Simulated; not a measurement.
Cubic perovskite BaTiO3 (cubic high-temperature phase) was calculated with PBE+SOC (PAW).

Numerical settings: plane-wave cutoff 520 eV, 8×8×8 k mesh, Fermi–Dirac smearing 0.01 eV, PAW data made under PBE.

Response to compression and expansion:

```json
[
 {"V (Å³/atom)": "12.207", "P (GPa)": "11.58", "direct gap at Γ (eV)": "1.901"},
 {"V (Å³/atom)": "12.467", "P (GPa)": "7.29", "direct gap at Γ (eV)": "1.884"},
 {"V (Å³/atom)": "12.727", "P (GPa)": "3.44", "direct gap at Γ (eV)": "1.865"},
 {"V (Å³/atom)": "12.986", "P (GPa)": "0.00", "direct gap at Γ (eV)": "1.845"},
 {"V (Å³/atom)": "13.246", "P (GPa)": "-3.08", "direct gap at Γ (eV)": "1.823"},
 {"V (Å³/atom)": "13.506", "P (GPa)": "-5.84", "direct gap at Γ (eV)": "1.800"},
 {"V (Å³/atom)": "13.766", "P (GPa)": "-8.32", "direct gap at Γ (eV)": "1.776"}
]
```

The fundamental gap (1.77 eV at the equilibrium volume, with added k points) lies elsewhere than Γ–Γ.

Note: the relaxation could not lower the start's symmetry, so the cell can be a saddle point above a distorted one.
